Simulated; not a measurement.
Geometry (Å), basis def2-TZVP:
```xyz
7

C     -0.61107    -0.00954    -0.14829
C      0.81056    -0.07672     0.38240
O      1.73291    -0.77012    -0.24084
H     -0.76191     0.70936    -0.98653
H     -1.30955     0.29110     0.64619
H     -0.91307    -0.99166    -0.51989
H      1.11943     0.88649     0.87023
```

Output of a run of the program:

```
WARN dft: RAYON_NUM_THREADS=1 ignored (pool sized by the plan → 1); use --threads N
Functional definition: B3LYP
integrals: 0.03 GiB planned
687 factors; their error is unknown
mean field: 0.39 GiB planned
mean field evaluation 1: about -4184.4458 eV, gradient 2.1e1 eV
mean field evaluation 2: about -4182.9749 eV, gradient 2.7e1 eV
mean field evaluation 4: about -4186.6326 eV, gradient 2.5e0 eV
mean field evaluation 8: about -4186.6563 eV, gradient 3.5e-2 eV
mean field evaluation 16: about -4186.6500 eV, gradient 6.3e-5 eV
mean field -4186.64995796 eV, -153.8565481418 hartree, gradient 6.3e-5 eV, S^2 0.754326; 0 other end points of the search recorded, 0 dependent functions left out
the calculation of the forces begins
reference -4186.65016928 eV, -153.8565559075 hartree; 13, 12 occupied and 104, 105 virtual orbitals, 687 factors
relax step   1: F+E_penalty+E_count = -4186.79521842 eV  Δ(F+E_penalty+E_count) = +0.000e0 eV  max|allowed force component| = 6.811e-1 eV/Å  Δτ_max = 0.0000 Å  (29 SCF iters, accepted)
these checks for a lower state are left out or cut short: starts, cluster_reference, orbital_swaps, neighbouring_geometries, increment
integrals: 0.03 GiB planned
687 factors; their error is unknown
mean field: 0.39 GiB planned
mean field -4186.67376981 eV, -153.8574232111 hartree, gradient 1.2e-5 eV, S^2 0.754194; 0 other end points of the search recorded, 0 dependent functions left out
the calculation of the forces begins
reference -4186.67398164 eV, -153.8574309959 hartree; 13, 12 occupied and 104, 105 virtual orbitals, 687 factors
relax step   2: F+E_penalty+E_count = -4186.81928943 eV  Δ(F+E_penalty+E_count) = -2.407e-2 eV  max|allowed force component| = 3.760e-1 eV/Å  Δτ_max = 0.0684 Å  (34 SCF iters, accepted)
these checks for a lower state are left out or cut short: starts, cluster_reference, orbital_swaps, neighbouring_geometries, increment
integrals: 0.03 GiB planned
687 factors; their error is unknown
mean field: 0.39 GiB planned
mean field -4186.68634284 eV, -153.8578852613 hartree, gradient 8.0e-5 eV, S^2 0.754057; 0 other end points of the search recorded, 0 dependent functions left out
the calculation of the forces begins
reference -4186.68655704 eV, -153.8578931333 hartree; 13, 12 occupied and 104, 105 virtual orbitals, 687 factors
relax step   3: F+E_penalty+E_count = -4186.83190320 eV  Δ(F+E_penalty+E_count) = -1.261e-2 eV  max|allowed force component| = 1.884e-1 eV/Å  Δτ_max = 0.1220 Å  (34 SCF iters, accepted)
these checks for a lower state are left out or cut short: starts, cluster_reference, orbital_swaps, neighbouring_geometries, increment
integrals: 0.03 GiB planned
687 factors; their error is unknown
mean field: 0.39 GiB planned
mean field evaluation 32: about -4186.6759 eV, gradient 1.7e0 eV
mean field -4186.68886508 eV, -153.8579779522 hartree, gradient 1.4e-5 eV, S^2 0.753996; 0 other end points of the search recorded, 0 dependent functions left out
the calculation of the forces begins
reference -4186.68907911 eV, -153.8579858173 hartree; 13, 12 occupied and 104, 105 virtual orbitals, 687 factors
relax step   4: F+E_penalty+E_count = -4186.83465831 eV  Δ(F+E_penalty+E_count) = -2.755e-3 eV  max|allowed force component| = 1.427e-1 eV/Å  Δτ_max = 0.0236 Å  (34 SCF iters, accepted)
these checks for a lower state are left out or cut short: starts, cluster_reference, orbital_swaps, neighbouring_geometries, increment
integrals: 0.03 GiB planned
687 factors; their error is unknown
mean field: 0.39 GiB planned
mean field -4186.68984322 eV, -153.8580138981 hartree, gradient 2.2e-5 eV, S^2 0.754021; 0 other end points of the search recorded, 0 dependent functions left out
the calculation of the forces begins
reference -4186.69005706 eV, -153.8580217565 hartree; 13, 12 occupied and 104, 105 virtual orbitals, 687 factors
relax step   5: F+E_penalty+E_count = -4186.83554484 eV  Δ(F+E_penalty+E_count) = -8.865e-4 eV  max|allowed force component| = 1.936e-2 eV/Å  Δτ_max = 0.0069 Å  (34 SCF iters, accepted)
these checks for a lower state are left out or cut short: starts, cluster_reference, orbital_swaps, neighbouring_geometries, increment
integrals: 0.03 GiB planned
687 factors; their error is unknown
mean field: 0.39 GiB planned
mean field -4186.68992659 eV, -153.8580169619 hartree, gradient 2.2e-5 eV, S^2 0.754021; 0 other end points of the search recorded, 0 dependent functions left out
the calculation of the forces begins
reference -4186.69014045 eV, -153.8580248210 hartree; 13, 12 occupied and 104, 105 virtual orbitals, 687 factors
relax step   6: F+E_penalty+E_count = -4186.83561468 eV  Δ(F+E_penalty+E_count) = -6.984e-5 eV  max|allowed force component| = 5.249e-3 eV/Å  Δτ_max = 0.0056 Å  (36 SCF iters, accepted)
these checks for a lower state are left out or cut short: starts, cluster_reference, orbital_swaps, neighbouring_geometries, increment
integrals: 0.03 GiB planned
687 factors; their error is unknown
mean field: 0.39 GiB planned
mean field -4186.68993209 eV, -153.8580171640 hartree, gradient 2.2e-5 eV, S^2 0.754022; 0 other end points of the search recorded, 0 dependent functions left out
the calculation of the forces begins
reference -4186.69014594 eV, -153.8580250229 hartree; 13, 12 occupied and 104, 105 virtual orbitals, 687 factors
relax step   7: F+E_penalty+E_count = -4186.83561872 eV  Δ(F+E_penalty+E_count) = -4.040e-6 eV  max|allowed force component| = 6.448e-3 eV/Å  Δτ_max = 0.0017 Å  (35 SCF iters, accepted)
these checks for a lower state are left out or cut short: starts, cluster_reference, orbital_swaps, neighbouring_geometries, increment
integrals: 0.03 GiB planned
687 factors; their error is unknown
mean field: 0.39 GiB planned
mean field evaluation 64: about -4186.6899 eV, gradient 4.0e-3 eV
mean field -4186.68993270 eV, -153.8580171862 hartree, gradient 2.2e-5 eV, S^2 0.754021; 0 other end points of the search recorded, 0 dependent functions left out
the calculation of the forces begins
reference -4186.69014656 eV, -153.8580250455 hartree; 13, 12 occupied and 104, 105 virtual orbitals, 687 factors
relax step   8: F+E_penalty+E_count = -4186.83561982 eV  Δ(F+E_penalty+E_count) = -1.108e-6 eV  max|allowed force component| = 1.036e-3 eV/Å  Δτ_max = 0.0002 Å  (36 SCF iters, accepted)
integrals: 0.03 GiB planned
687 factors; their error is unknown
mean field: 0.39 GiB planned
mean field -4186.68993270 eV, -153.8580171862 hartree, gradient 2.2e-5 eV, S^2 0.754021; 1 other end points of the search recorded, 0 dependent functions left out
the calculation of the forces begins
reference -4186.69014656 eV, -153.8580250455 hartree; 13, 12 occupied and 104, 105 virtual orbitals, 687 factors
Total energy: -4186.83583369 eV, -153.8633789487 hartree
Atom 0 at    -0.603199    -0.017127    -0.144143 Å, force     0.000502    -0.000575     0.001036 eV/Å
Atom 1 at     0.820144    -0.093091     0.372240 Å, force    -0.000435    -0.000367     0.000857 eV/Å
Atom 2 at     1.736344    -0.622341    -0.370196 Å, force     0.000526    -0.000068    -0.000465 eV/Å
Atom 3 at    -0.710336     0.597687    -1.074522 Å, force    -0.000609     0.000230    -0.001006 eV/Å
Atom 4 at    -1.282056     0.411031     0.607311 Å, force     0.000170    -0.000347    -0.000382 eV/Å
Atom 5 at    -0.976271    -1.015552    -0.414172 Å, force    -0.000237     0.000833    -0.000038 eV/Å
Atom 6 at     1.082666     0.778307     1.026747 Å, force     0.000082     0.000294    -0.000003 eV/Å
Dipole moment:    -0.542716     0.186646     0.026812 e Å
```

Write an input that produces this run.

This is not unique; one that fits is 
Input:
```yaml
crystal:
  periodic: [false, false, false]
  atoms:
    - {symbol: C, position_ang: [-0.61106526, -0.00953755, -0.14828955]}
    - {symbol: C, position_ang: [0.81055554, -0.07671769, 0.38240106]}
    - {symbol: O, position_ang: [1.73290586, -0.77011644, -0.24083949]}
    - {symbol: H, position_ang: [-0.76190734, 0.70936078, -0.98653369]}
    - {symbol: H, position_ang: [-1.30955417, 0.29109722, 0.64618955]}
    - {symbol: H, position_ang: [-0.91306969, -0.99165870, -0.51988895]}
    - {symbol: H, position_ang: [1.11942558, 0.88648663, 0.87022518]}
basis:
  gaussian:
    orbitals: def2-TZVP
hamiltonian:
  xc: b3lyp
  dispersion: d3bj
total_charge: -1
magnetization: {spin_polarized: true, initial_magnetization: 1}
relax: {f_tol: 0.002, max_steps: 150}
```
